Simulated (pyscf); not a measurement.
HO–Si(OH)(OH)–O–C•(F)–F → O=C(F)–F + HO–Si•(OH)–OH, gas phase, doublet surface. PySCF, gas phase, ωB97X-D3(BJ)/def2-SVP geometries. ΔG in kcal/mol from ωB97M-D3(BJ)/def2-TZVP energies (ideal gas, 1 atm, RRHO with modes under 100 cm⁻¹ raised to 100, one conformer, R ln 2 for chiral ones without a mode under 150 cm⁻¹).

```
T (K)     ΔG
-----  -----
298    +22.6
600    +10.8
900        ?
1200   -11.1
```

Task: Fit a line to the three values, predict ΔG at 900 K, and estimate where the reaction turns favourable at 1 atm of each gas.

Result: Least squares gives ΔG = +33.5 − 37.2 × T/1000 K, so ΔS is about +156 J/(mol K) and ΔH about +33.5 kcal/mol over this range (ΔH at 298 K: +34.5). At 900 K the line gives +0.0; the computed value is -0.3. ΔG = 0 falls near 900 K; 1 kcal/mol in the energy moves that by 27 K. This is thermodynamics alone and says nothing of the barrier.
